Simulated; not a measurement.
Compare A (`Cn1cccc1`) with its isomer B (`C=C1C=NC1C`).

Isolated molecules relaxed with PBE0-D4/def2-TZVP; ΔE leaves out vibrations. CCSD(T)/CBS is the MP2 limit (def2-TZVPP, def2-QZVPP) plus CCSD(T) − MP2 in def2-TZVPP, frozen cores. DFT in def2-TZVPP.

A:

Z-matrix (Å, degrees):
```
C
N 1 1.438
H 1 1.090 2 109.7
H 1 1.090 2 109.7 3 -118.8
H 1 1.094 2 111.6 3 120.6
C 2 1.364 1 125.4 3 -33.4
C 2 1.364 1 125.4 3 152.1
C 6 1.372 2 108.3 1 -175.6
H 6 1.079 2 120.7 1 4.6
C 7 1.372 2 108.3 1 175.6
H 7 1.079 2 120.7 1 -4.6
H 8 1.079 6 125.8 2 -179.0
H 10 1.079 7 125.8 2 179.0
```

B:

```xyz
13

C     0.946    1.310   -1.125
C    -0.045    0.765   -0.438
C    -1.500    0.679   -0.500
N    -1.684   -0.081    0.524
C    -0.207   -0.126    0.791
C     0.387   -1.510    0.755
H     1.979    1.176   -0.823
H     0.758    1.905   -2.011
H    -2.269    1.086   -1.154
H     0.022    0.381    1.733
H    -0.018   -2.115    1.569
H     0.157   -2.005   -0.190
H     1.473   -1.467    0.868
```

(1) Which is lower in electronic energy at CCSD(T)/CBS, and by how much? (Best estimate.)

(2) Give E(B) − E(A) in kJ/mol with PBE-D4, HF/def2-TZVPP, CCSD/def2-TZVPP, ωB97M-V, MP2/def2-TZVPP, CCSD(T)/def2-TZVPP, r2SCAN-D4. (An estimate is asked.)

(3) Does the order hold for the free energy at 298.15 K (harmonic terms from PBE0-D4)? (Best estimate.)

Largest T1 diagnostic: 0.012.

## Answers

(1) The program gave: A, by 154.6 kJ/mol.

(2) Computed: PBE-D4 164.7, HF/def2-TZVPP 146.4, CCSD/def2-TZVPP 148.9, ωB97M-V 161.8, MP2/def2-TZVPP 177.4, CCSD(T)/def2-TZVPP 149.9, r2SCAN-D4 171.2. None reverses the order clearly.

(3) The calculation gave: Yes: G(B) − G(A) = +148.2 kJ/mol.

From r2SCAN to r2SCAN0 (25 % exact exchange), in def2-TZVPP and without D4, E(B) − E(A) moves by +5.2 kJ/mol. Leaving LDA and LC-ωPBE aside and taking each functional with its dispersion term where it has one, the values, not all of them listed here, spread over 20.7 kJ/mol, from B97M-V to r2SCAN0-D4. LDA lies +35.0 kJ/mol from PBE without D4.

Wall times of runs on species here (13 atoms): LC-wPBE/def2-TZVPP single point (2 runs), 2.8 to 4.5 s each; PBE0-D4/def2-TZVPP single point (2 runs), 3 to 4.7 s each; r2SCAN0-D4/def2-TZVPP single point (2 runs), 5.5 to 7.5 s each; wB97M-V/def2-TZVPP single point (2 runs), 13 to 16 s each; MP2/def2-QZVPP single point (2 runs), 36 to 57 s each; CCSD(T)/def2-TZVPP single point (2 runs), 4.8 to 5.8 min each. They ran on 4 threads of Arm Neoverse V1 or Arm Neoverse V2. The hosts were shared, and the program was a development build.
